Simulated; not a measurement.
Reactions of C₄H₄O, SMILES `C=C1C=C1O`.

Gas-phase electronic energies from the program, PBE0-D4/def2-TZVP geometries. CCSD(T)/CBS is the MP2 limit (def2-TZVPP, def2-QZVPP) plus CCSD(T) − MP2 in def2-TZVPP, frozen cores. This one scheme is used for every species, atoms too. Functionals use def2-TZVPP. Open shells (•) are unrestricted, without spin–orbit coupling. Spin–orbit coupling would lower the free atoms: a little for C, O. Each species was taken in one conformer, which may not be the lowest.

```json
{"reaction": "`C=C1C=C1O` + H₂ → `C=C1C=C1` + H₂O", "CCSD(T)/CBS(def2) (kJ/mol)": "?"}
{"reaction": "`C=C1C=C1O` + HCl → `C=C1C=C1Cl` + H₂O", "CCSD(T)/CBS(def2) (kJ/mol)": "3"}
{"reaction": "`C=C1C=C1O` → 4 C• + 4 H• + O•", "CCSD(T)/CBS(def2) (kJ/mol)": "3899"}
{"reaction": "`C=C1C=C1O` → `C#CC(=C)O`", "CCSD(T)/CBS(def2) (kJ/mol)": "-91"}
```

Task: Fill in the missing values. (Best estimate.)

Result: the program gave: `C=C1C=C1O` + H₂ → `C=C1C=C1` + H₂O: -79.3 kJ/mol.

Largest T1 diagnostic: 0.013, for `C=C1C=C1O`.

Wall-clock times of runs on species here: PBE0-D4/def2-TZVP vibrational analysis (7 runs), 0.15 s to 2.4 min each. They ran on 2 to 4 threads of various Arm Neoverse and Intel Xeon processors (where recorded). Some shared hosts; development build.
